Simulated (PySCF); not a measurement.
# C₅H₇F: core binding energies at several levels of theory

Aim: compute the core binding energies of C₅H₇F (`CC#C[C@@H](C)F`) at several levels, and see how far they spread and what each costs.

The runs use PySCF 2.14.0, with density-fitted response routines of our own; the level of theory stands in each step. All values are computed, except where a source is named. Atoms count from 0, in the outputs and in this text.

**1. The starting structure**

13 atoms, charge 0, multiplicity 1; geometry from: GFN2-xTB. The atoms were then displaced at random by about 0.01 Å, so the start is not that level's minimum.

Bonds of the start (Å): C0–C1 1.46, C1–C2 1.21, C2–C3 1.40, C3–C4 1.54, C3–F5 1.39, C0–H6 1.11, C0–H7 1.07, C0–H8 1.06, C3–H9 1.12, C4–H10 1.08, C4–H11 1.07, C4–H12 1.09.

**2. Geometry optimisation at PBE0-D3(BJ)/def2-SVP**

What the job is given:

```
{"job": {"xc": "PBE0", "basis": "def2-SVP", "d3": "d3bj", "grid": 1, "shake": 0.01, "kind": "geom"}, "charge": 0, "multiplicity": 1}
C      2.713230     0.424380     0.173040
C      1.319120    -0.007770     0.070590
C      0.167580    -0.382740     0.017960
C     -1.153440    -0.831580    -0.106190
C     -2.175060     0.320670    -0.047990
F     -1.352040    -1.485800    -1.320970
H      2.731510     1.532850     0.264820
H      3.189930     0.007860     1.032610
H      3.236000     0.164060    -0.708900
H     -1.412840    -1.589980     0.677620
H     -1.958340     1.041510    -0.815550
H     -3.180550    -0.040890    -0.165120
H     -2.119260     0.830530     0.917760
```

Run with:

```sh
> OMP_NUM_THREADS=1 python probes_run.py task.json out
```

One launch serves the whole session: the jobs run in the order shown.

Standard output:

```text
step   0  E = -293.96992598  max force = 0.059616
step   1  E = -293.97589978  max force = 0.012083
step   2  E = -293.97630831  max force = 0.004695
step   3  E = -293.97642915  max force = 0.001438
step   4  E = -293.97647327  max force = 0.001876
step   5  E = -293.97651494  max force = 0.001514
step   6  E = -293.97652776  max force = 0.000660
step   7  E = -293.97653255  max force = 0.000345
optimisation converged
```

It took 35 s on 1 thread of Arm Neoverse V2, shared host; peak memory 0.5 GiB.

Along the way:

```tsv
step	energy from step 0 (eV)	largest force component (eV/Å)
0	0.0000	3.0656
1	-0.1626	0.6213
2	-0.1737	0.2414
3	-0.1770	0.0739
4	-0.1782	0.0965
5	-0.1793	0.0779
6	-0.1796	0.0339
7	-0.1798	0.0177
```

Close pairs (by a distance rule), those that changed most:

```tsv
bond	before (Å)	after (Å)	change (Å)
C2–C3	1.401	1.463	+0.063
C0–H8	1.058	1.101	+0.044
C0–H7	1.068	1.101	+0.034
C3–C4	1.541	1.515	-0.026
C4–H11	1.075	1.099	+0.025
C4–H10	1.075	1.099	+0.024
C3–H9	1.121	1.106	-0.015
C0–H6	1.112	1.101	-0.011
```

The next job starts from the end point, and lists it.

```tsv
at the end point	value
point group (found at 0.08 Å tolerance)	C1
rotational constants (GHz, main isotopes)	8.324, 1.683, 1.476
dipole moment (D)	2.16
```

**3. Core-electron binding energies: SCAN, X2C**

What the job is given:

```
{"job": {"kind": "xps"}, "charge": 0, "multiplicity": 1}
C      2.691295     0.536497     0.260097
C      1.330214     0.040969     0.152681
C      0.196233    -0.377086     0.065054
C     -1.179737    -0.865607    -0.030319
C     -2.184456     0.249685    -0.238644
F     -1.293305    -1.766286    -1.074165
H      2.708374     1.631805     0.371554
H      3.208459     0.098564     1.128137
H      3.271297     0.282201    -0.640913
H     -1.421518    -1.420329     0.895026
H     -1.950446     0.798857    -1.161647
H     -3.196236    -0.172496    -0.321303
H     -2.159116     0.954038     0.604952
```

Method: delta-SCF UKS SCAN, pcX-2 on the ionised atom, pcseg-1 elsewhere, spin-free X2C.

Standard output:

```text
ground state, core basis on atom 0 (C), 150 functions
  cycle   1  E = -294.43273183  |g| = 5.87e-01
  cycle   2  E = -294.38656768  |g| = 7.86e-01
  cycle   3  E = -294.50620098  |g| = 1.40e-01
  cycle   4  E = -294.50940820  |g| = 5.76e-02
  cycle   5  E = -294.50988461  |g| = 3.81e-02
  cycle   6  E = -294.51025463  |g| = 5.47e-03
  cycle   7  E = -294.51026083  |g| = 1.13e-03
  cycle   8  E = -294.51026024  |g| = 4.06e-04
  E(ground) = -294.51597495 Eh
hole in C 1s of atom 0
  cycle   1  E = -283.23662440  |g| = 1.50e+00
  cycle   2  E = -282.49092963  |g| = 1.82e+00
  cycle   3  E = -283.53771443  |g| = 6.97e-01
  cycle   4  E = -283.65595727  |g| = 5.01e-01
  cycle   5  E = -283.78736513  |g| = 6.95e-02
  cycle   6  E = -283.78885219  |g| = 3.69e-02
  cycle   7  E = -283.78931024  |g| = 1.13e-02
  cycle   8  E = -283.78936693  |g| = 5.83e-03
  cycle   9  E = -283.78939672  |g| = 2.36e-03
  cycle  10  E = -283.78941625  |g| = 1.76e-03
  cycle  11  E = -283.78942514  |g| = 1.18e-03
  cycle  12  E = -283.78943247  |g| = 6.80e-04
  cycle  13  E = -283.78943666  |g| = 3.34e-04
  E(ion) = -283.79463872 Eh   <S^2> = 0.7718   hole on atom = 1.000   binding energy = 291.742 eV
ground state, core basis on atom 1 (C), 150 functions
  cycle   1  E = -294.51561068  |g| = 5.98e-02
  cycle   2  E = -294.51526954  |g| = 4.37e-02
  cycle   3  E = -294.51497317  |g| = 5.50e-02
  cycle   4  E = -294.51570982  |g| = 1.12e-02
  cycle   5  E = -294.51574343  |g| = 4.73e-04
  cycle   6  E = -294.51574418  |g| = 1.97e-04
  E(ground) = -294.52252594 Eh
hole in C 1s of atom 1
  cycle   1  E = -283.26453247  |g| = 1.51e+00
  cycle   2  E = -281.89496417  |g| = 2.14e+00
  cycle   3  E = -283.62127811  |g| = 6.85e-01
  cycle   4  E = -283.76628886  |g| = 3.88e-01
  cycle   5  E = -283.82782527  |g| = 1.50e-01
  cycle   6  E = -283.83893553  |g| = 6.27e-02
  cycle   7  E = -283.84063001  |g| = 1.91e-02
  cycle   8  E = -283.84098172  |g| = 1.16e-02
  cycle   9  E = -283.84122936  |g| = 6.90e-03
  cycle  10  E = -283.84138729  |g| = 3.32e-03
  cycle  11  E = -283.84140949  |g| = 1.95e-03
  cycle  12  E = -283.84141326  |g| = 8.15e-04
  cycle  13  E = -283.84141454  |g| = 2.86e-04
  E(ion) = -283.84697287 Eh   <S^2> = 0.8505   hole on atom = 1.000   binding energy = 290.497 eV
ground state, core basis on atom 2 (C), 150 functions
  cycle   1  E = -294.51600117  |g| = 6.36e-02
  cycle   2  E = -294.51467782  |g| = 7.80e-02
  cycle   3  E = -294.51551311  |g| = 5.27e-02
  cycle   4  E = -294.51621690  |g| = 8.27e-03
  cycle   5  E = -294.51623451  |g| = 1.35e-03
  cycle   6  E = -294.51623410  |g| = 3.09e-04
  E(ground) = -294.52312780 Eh
hole in C 1s of atom 2
  cycle   1  E = -283.27803125  |g| = 1.52e+00
  cycle   2  E = -282.07806815  |g| = 2.08e+00
  cycle   3  E = -283.60505298  |g| = 7.31e-01
  cycle   4  E = -283.77025698  |g| = 4.01e-01
  cycle   5  E = -283.84509418  |g| = 1.17e-01
  cycle   6  E = -283.85263954  |g| = 3.49e-02
  cycle   7  E = -283.85331149  |g| = 1.63e-02
  cycle   8  E = -283.85359091  |g| = 1.07e-02
  cycle   9  E = -283.85376513  |g| = 6.46e-03
  cycle  10  E = -283.85389087  |g| = 2.88e-03
  cycle  11  E = -283.85390276  |g| = 1.18e-03
  cycle  12  E = -283.85390417  |g| = 5.53e-04
  cycle  13  E = -283.85390438  |g| = 1.50e-04
  E(ion) = -283.85936714 Eh   <S^2> = 0.8383   hole on atom = 1.000   binding energy = 290.176 eV
ground state, core basis on atom 3 (C), 150 functions
  cycle   1  E = -294.51668309  |g| = 6.13e-02
  cycle   2  E = -294.51586773  |g| = 6.22e-02
  cycle   3  E = -294.51602135  |g| = 5.61e-02
  cycle   4  E = -294.51682127  |g| = 1.03e-02
  cycle   5  E = -294.51684199  |g| = 1.49e-03
  cycle   6  E = -294.51684420  |g| = 3.87e-04
  E(ground) = -294.52212171 Eh
hole in C 1s of atom 3
  cycle   1  E = -283.17127542  |g| = 1.51e+00
  cycle   2  E = -280.80581238  |g| = 2.55e+00
  cycle   3  E = -283.39231410  |g| = 8.21e-01
  cycle   4  E = -283.59021713  |g| = 5.55e-01
  cycle   5  E = -283.71037575  |g| = 1.81e-01
  cycle   6  E = -283.72074656  |g| = 1.25e-01
  cycle   7  E = -283.72733691  |g| = 1.90e-02
  cycle   8  E = -283.72751406  |g| = 6.39e-03
  cycle   9  E = -283.72755269  |g| = 2.96e-03
  cycle  10  E = -283.72756726  |g| = 2.12e-03
  cycle  11  E = -283.72757661  |g| = 1.27e-03
  cycle  12  E = -283.72758368  |g| = 7.96e-04
  cycle  13  E = -283.72758643  |g| = 5.26e-04
  cycle  14  E = -283.72758793  |g| = 4.02e-04
  E(ion) = -283.73313072 Eh   <S^2> = 0.7756   hole on atom = 1.000   binding energy = 293.583 eV
ground state, core basis on atom 4 (C), 150 functions
  cycle   1  E = -294.51092541  |g| = 5.83e-02
  cycle   2  E = -294.51083190  |g| = 2.81e-02
  cycle   3  E = -294.51072232  |g| = 3.52e-02
  cycle   4  E = -294.51096622  |g| = 1.29e-02
  cycle   5  E = -294.51100852  |g| = 1.57e-03
  cycle   6  E = -294.51101031  |g| = 3.41e-04
  E(ground) = -294.51678200 Eh
hole in C 1s of atom 4
  cycle   1  E = -283.26316067  |g| = 1.50e+00
  cycle   2  E = -282.55834809  |g| = 1.82e+00
  cycle   3  E = -283.70896880  |g| = 4.92e-01
  cycle   4  E = -283.68837109  |g| = 5.01e-01
  cycle   5  E = -283.81627176  |g| = 9.56e-02
  cycle   6  E = -283.81993097  |g| = 4.64e-02
  cycle   7  E = -283.82069319  |g| = 1.11e-02
  cycle   8  E = -283.82073837  |g| = 5.65e-03
  cycle   9  E = -283.82075655  |g| = 1.42e-03
  cycle  10  E = -283.82075822  |g| = 8.42e-04
  cycle  11  E = -283.82075962  |g| = 3.44e-04
  E(ion) = -283.82559341 Eh   <S^2> = 0.7680   hole on atom = 1.000   binding energy = 290.922 eV
ground state, core basis on atom 5 (F), 150 functions
  cycle   1  E = -294.55625273  |g| = 1.15e-01
  cycle   2  E = -294.55597877  |g| = 4.67e-02
  cycle   3  E = -294.55520827  |g| = 7.37e-02
  cycle   4  E = -294.55628849  |g| = 1.97e-02
  cycle   5  E = -294.55638060  |g| = 1.89e-03
  cycle   6  E = -294.55638102  |g| = 4.19e-04
  E(ground) = -294.56417913 Eh
hole in F 1s of atom 5
  cycle   1  E = -268.22172783  |g| = 2.58e+00
  cycle   2  E = -267.59068298  |g| = 2.38e+00
  cycle   3  E = -268.71855263  |g| = 8.70e-01
  cycle   4  E = -268.86266977  |g| = 6.77e-01
  cycle   5  E = -269.09616506  |g| = 2.17e-01
  cycle   6  E = -269.12003891  |g| = 6.00e-02
  cycle   7  E = -269.12182952  |g| = 8.35e-03
  cycle   8  E = -269.12185837  |g| = 4.46e-03
  cycle   9  E = -269.12186949  |g| = 1.16e-03
  cycle  10  E = -269.12187055  |g| = 5.89e-04
  cycle  11  E = -269.12187076  |g| = 4.12e-04
  E(ion) = -269.13538298 Eh   <S^2> = 0.7579   hole on atom = 1.000   binding energy = 691.953 eV
```

Run time: 37 s. Hardware: 1 thread of Arm Neoverse V2, shared host; peak memory 0.52 GiB.

Binding energies by hole, beside the orbital energy of the ground state; the difference holds orbital relaxation and, for a density functional, its self-interaction error:

```tsv
hole	stands for	environment	ΔSCF (eV)	−ε (eV)	⟨S²⟩
C1s on C0	C0	propargylic methyl carbon	291.74	274.4	0.772
C1s on C1	C1	alkyne carbon	290.50 (doubtful)	273.8	0.851
C1s on C2	C2	alkyne carbon	290.18	273.4	0.838
C1s on C3	C3	propargylic sp3 CH bonded to F	293.58	276.4	0.776
C1s on C4	C4	methyl carbon	290.92	273.7	0.768
F1s on F5	F5	fluorine on an sp3 carbon	691.95	666.2	0.758
```

Doubtful: the ion did not converge, its hole moved, or its ⟨S²⟩ is well above 0.75.

**4. Core-electron binding energies: B3LYP, X2C**

Settings changed since step 3:

```diff
@@ -1,2 +1,2 @@
-{"job": {"kind": "xps"}, "charge": 0, "multiplicity": 1}
+{"job": {"kind": "xps", "xc": "B3LYP"}, "charge": 0, "multiplicity": 1}
 C      2.691295     0.536497     0.260097
```

Method: delta-SCF UKS B3LYP, pcX-2 on the ionised atom, pcseg-1 elsewhere, spin-free X2C.

Standard output:

```text
ground state, core basis on atom 0 (C), 150 functions
  cycle   1  E = -294.58576453  |g| = 5.49e-01
  cycle   2  E = -294.55325762  |g| = 7.25e-01
  cycle   3  E = -294.64731925  |g| = 1.02e-01
  cycle   4  E = -294.64890424  |g| = 5.01e-02
  cycle   5  E = -294.64936805  |g| = 2.50e-02
  cycle   6  E = -294.64951803  |g| = 3.38e-03
  cycle   7  E = -294.64952028  |g| = 7.89e-04
  cycle   8  E = -294.64952167  |g| = 1.14e-04
  E(ground) = -294.64902013 Eh
hole in C 1s of atom 0
  cycle   1  E = -283.38044823  |g| = 1.51e+00
  cycle   2  E = -282.89325982  |g| = 1.68e+00
  cycle   3  E = -283.79890833  |g| = 5.13e-01
  cycle   4  E = -283.84024038  |g| = 4.12e-01
  cycle   5  E = -283.92472622  |g| = 3.81e-02
  cycle   6  E = -283.92533441  |g| = 1.42e-02
  cycle   7  E = -283.92543325  |g| = 3.20e-03
  cycle   8  E = -283.92543895  |g| = 1.77e-03
  cycle   9  E = -283.92544097  |g| = 5.79e-04
  cycle  10  E = -283.92544128  |g| = 3.45e-04
  E(ion) = -283.92497233 Eh   <S^2> = 0.7593   hole on atom = 1.000   binding energy = 291.816 eV
ground state, core basis on atom 1 (C), 150 functions
  cycle   1  E = -294.65497145  |g| = 4.44e-02
  cycle   2  E = -294.65482157  |g| = 3.07e-02
  cycle   3  E = -294.65478261  |g| = 3.30e-02
  cycle   4  E = -294.65504056  |g| = 5.87e-03
  cycle   5  E = -294.65505054  |g| = 5.98e-04
  cycle   6  E = -294.65504965  |g| = 1.31e-04
  E(ground) = -294.65449818 Eh
hole in C 1s of atom 1
  cycle   1  E = -283.40687955  |g| = 1.52e+00
  cycle   2  E = -282.44533817  |g| = 1.99e+00
  cycle   3  E = -283.79519405  |g| = 6.29e-01
  cycle   4  E = -283.91709686  |g| = 3.29e-01
  cycle   5  E = -283.96949128  |g| = 7.88e-02
  cycle   6  E = -283.97228858  |g| = 2.37e-02
  cycle   7  E = -283.97252484  |g| = 7.29e-03
  cycle   8  E = -283.97258428  |g| = 4.28e-03
  cycle   9  E = -283.97262349  |g| = 2.09e-03
  cycle  10  E = -283.97264107  |g| = 7.62e-04
  cycle  11  E = -283.97264150  |g| = 2.78e-04
  E(ion) = -283.97208773 Eh   <S^2> = 0.7833   hole on atom = 1.000   binding energy = 290.683 eV
ground state, core basis on atom 2 (C), 150 functions
  cycle   1  E = -294.65538825  |g| = 4.70e-02
  cycle   2  E = -294.65480511  |g| = 5.42e-02
  cycle   3  E = -294.65528856  |g| = 3.08e-02
  cycle   4  E = -294.65551956  |g| = 3.42e-03
  cycle   5  E = -294.65552114  |g| = 3.03e-04
  E(ground) = -294.65495660 Eh
hole in C 1s of atom 2
  cycle   1  E = -283.41992167  |g| = 1.52e+00
  cycle   2  E = -282.44975029  |g| = 2.00e+00
  cycle   3  E = -283.81342593  |g| = 6.22e-01
  cycle   4  E = -283.93513625  |g| = 3.17e-01
  cycle   5  E = -283.98268324  |g| = 6.28e-02
  cycle   6  E = -283.98478966  |g| = 1.64e-02
  cycle   7  E = -283.98494555  |g| = 5.41e-03
  cycle   8  E = -283.98499134  |g| = 3.80e-03
  cycle   9  E = -283.98501302  |g| = 2.03e-03
  cycle  10  E = -283.98502438  |g| = 5.59e-04
  cycle  11  E = -283.98502486  |g| = 2.33e-04
  E(ion) = -283.98443348 Eh   <S^2> = 0.7797   hole on atom = 1.000   binding energy = 290.360 eV
ground state, core basis on atom 3 (C), 150 functions
  cycle   1  E = -294.65482731  |g| = 4.78e-02
  cycle   2  E = -294.65471763  |g| = 3.69e-02
  cycle   3  E = -294.65490267  |g| = 1.82e-02
  cycle   4  E = -294.65495364  |g| = 4.47e-03
  cycle   5  E = -294.65495786  |g| = 1.32e-03
  cycle   6  E = -294.65495837  |g| = 1.50e-04
  E(ground) = -294.65450633 Eh
hole in C 1s of atom 3
  cycle   1  E = -283.31356957  |g| = 1.51e+00
  cycle   2  E = -281.79303252  |g| = 2.29e+00
  cycle   3  E = -283.69891216  |g| = 5.73e-01
  cycle   4  E = -283.76488371  |g| = 4.54e-01
  cycle   5  E = -283.85718359  |g| = 1.11e-01
  cycle   6  E = -283.86205895  |g| = 5.61e-02
  cycle   7  E = -283.86330080  |g| = 1.06e-02
  cycle   8  E = -283.86334921  |g| = 2.47e-03
  cycle   9  E = -283.86335493  |g| = 9.57e-04
  cycle  10  E = -283.86335496  |g| = 5.68e-04
  cycle  11  E = -283.86335604  |g| = 1.64e-04
  E(ion) = -283.86287075 Eh   <S^2> = 0.7609   hole on atom = 1.000   binding energy = 293.655 eV
ground state, core basis on atom 4 (C), 150 functions
  cycle   1  E = -294.65048324  |g| = 4.51e-02
  cycle   2  E = -294.65040101  |g| = 2.93e-02
  cycle   3  E = -294.65045686  |g| = 2.29e-02
  cycle   4  E = -294.65054800  |g| = 8.98e-03
  cycle   5  E = -294.65056788  |g| = 9.79e-04
  cycle   6  E = -294.65056839  |g| = 1.81e-04
  E(ground) = -294.64997798 Eh
hole in C 1s of atom 4
  cycle   1  E = -283.40569290  |g| = 1.51e+00
  cycle   2  E = -282.90480398  |g| = 1.72e+00
  cycle   3  E = -283.89864772  |g| = 3.58e-01
  cycle   4  E = -283.89739492  |g| = 3.44e-01
  cycle   5  E = -283.95373723  |g| = 5.40e-02
  cycle   6  E = -283.95495986  |g| = 2.25e-02
  cycle   7  E = -283.95514085  |g| = 4.35e-03
  cycle   8  E = -283.95515001  |g| = 1.58e-03
  cycle   9  E = -283.95515230  |g| = 6.13e-04
  cycle  10  E = -283.95515314  |g| = 2.91e-04
  E(ion) = -283.95452086 Eh   <S^2> = 0.7598   hole on atom = 1.000   binding energy = 291.038 eV
ground state, core basis on atom 5 (F), 150 functions
  cycle   1  E = -294.70154829  |g| = 8.04e-02
  cycle   2  E = -294.70142469  |g| = 3.78e-02
  cycle   3  E = -294.70136143  |g| = 4.08e-02
  cycle   4  E = -294.70162655  |g| = 8.61e-03
  cycle   5  E = -294.70164470  |g| = 9.92e-04
  cycle   6  E = -294.70164516  |g| = 1.50e-04
  E(ground) = -294.70093867 Eh
hole in F 1s of atom 5
  cycle   1  E = -268.37661563  |g| = 2.60e+00
  cycle   2  E = -268.05058308  |g| = 2.28e+00
  cycle   3  E = -269.08182846  |g| = 6.44e-01
  cycle   4  E = -269.11592038  |g| = 5.58e-01
  cycle   5  E = -269.27450643  |g| = 1.31e-01
  cycle   6  E = -269.28261008  |g| = 3.61e-02
  cycle   7  E = -269.28321786  |g| = 3.83e-03
  cycle   8  E = -269.28322427  |g| = 1.61e-03
  cycle   9  E = -269.28322518  |g| = 3.08e-04
  E(ion) = -269.28261994 Eh   <S^2> = 0.7552   hole on atom = 1.000   binding energy = 691.668 eV
```

Run time: 42 s. Hardware: 1 thread of Arm Neoverse V2, shared host; peak memory 0.59 GiB.

Binding energies by hole, beside the orbital energy of the ground state; the difference holds orbital relaxation and, for a density functional, its self-interaction error:

```tsv
hole	stands for	environment	ΔSCF (eV)	−ε (eV)	⟨S²⟩
C1s on C0	C0	propargylic methyl carbon	291.82	277.7	0.759
C1s on C1	C1	alkyne carbon	290.68	277.2	0.783
C1s on C2	C2	alkyne carbon	290.36	276.8	0.780
C1s on C3	C3	propargylic sp3 CH bonded to F	293.66	279.7	0.761
C1s on C4	C4	methyl carbon	291.04	277.1	0.760
F1s on F5	F5	fluorine on an sp3 carbon	691.67	671.6	0.755
```

[end of part 1 of 4]
